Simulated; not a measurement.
Species: Tl, charge 0, multiplicity 2.

Basis-set convergence of Hartree-Fock and MP2 correlation energies (hartree) with the program. Cores are frozen in the correlated levels unless marked. Open shells are spin-unrestricted. No spin-orbit coupling. Frozen are the shells of the preceding noble gas and the d and f shells that filled before the atom's block. Past Kr the def2 sets carry scalar-relativistic core potentials.

```csv
basis,functions,E(HF),"E(corr, MP2)"
def2-SVPD,32,-171.51361,-0.02179
def2-TZVPPD,56,-171.51504,-0.02626
def2-QZVPPD,88,-171.51556,-0.02810
```

Extrapolating the two largest sets (X = 3 and 4) as X^-3: E(corr) = (64·(-0.02810) - 27·(-0.02626))/37 = -0.0294 Eh, an estimate of the basis-set limit. The largest set recovers 95.4 % of it, the smallest 74.0 %.
